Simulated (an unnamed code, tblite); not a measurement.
Spin states of the cluster C₅⁺ (the lowest doublet isomer of a short search), each relaxed with PBE-D4/def2-SVP in the unnamed code. Electronic energies in the gas phase.

The xTB rows come from tblite. Correlated methods freeze 5 core orbitals. HOMO above LUMO, or a gap near zero within one spin, warns that the state may not be the lowest or that an electron is smeared out. The structure comes from a short search, and lower isomers may exist.

Doublet geometry (D∞h within 0.1 Å):

```xyz
5

C    -0.0005   -0.0009   -0.0012
C     1.5234   -1.9023    0.8661
C     0.7662   -0.9572    0.4358
C    -0.7662    0.9574   -0.4355
C    -1.5228    1.9031   -0.8653
```

Quartet geometry (D∞h within 0.1 Å):

Cartesian coordinates in Å:
```
C -0.0004 -0.0005 0.0011
C -2.1793 1.3441 -0.2382
C -1.1087 0.6836 -0.1213
C 1.1088 -0.6836 0.1209
C 2.1797 -1.3437 0.2375
```

⟨S²⟩: doublet 1.20 at PBE0-D4/def2-TZVP (pure 0.75), quartet 3.91 at PBE0-D4/def2-TZVP (pure 3.75).

Run but left out: HF/STO-3G, HF/def2-TZVP, r2SCAN-D4/def2-TZVP, B97M-V/def2-TZVP, PBE0-D4/def2-TZVP, B2PLYP/def2-TZVP, MP2/def2-TZVP (doublet: ⟨S²⟩ 1.07 to 2.42, where a pure state has 0.75); HF/def2-TZVPP, MP2/def2-TZVPP, CCSD/def2-TZVPP, CCSD(T)/def2-TZVPP (flagged by the program: large difference).

Only these spin states were relaxed.

| level | quartet − doublet (kcal/mol) | lowest of these | remarks |
| --- | --- | --- | --- |
| GFN1-xTB | 42.2 | doublet | – |
| GFN2-xTB | 31.2 | doublet | – |
| PBE-D4/def2-TZVP | 28.4 | doublet | gap within one spin near zero (doublet) |
| revPBE-D4/def2-TZVP | 27.7 | doublet | gap within one spin near zero (doublet) |
| BLYP-D4/def2-TZVP | 34.5 | doublet | gap within one spin near zero (doublet) |
| RPA@PBE/def2-TZVP | 47.5 | doublet | – |

The xTB methods have no spin-polarisation term.

Run times on Arm Neoverse V2: revPBE-D4/def2-TZVP single point in the unnamed code (2 runs), 2.8 to 4.2 s each on 4 threads; BLYP-D4/def2-TZVP single point in the unnamed code (2 runs), 3 to 5.5 s each on 4 threads; PBE-D4/def2-SVP relaxation in the unnamed code (2 runs), 3.3 to 18 s each on 4 threads. Each time covers all that its run computed. The hosts were shared with other jobs. The unnamed code was a development build.
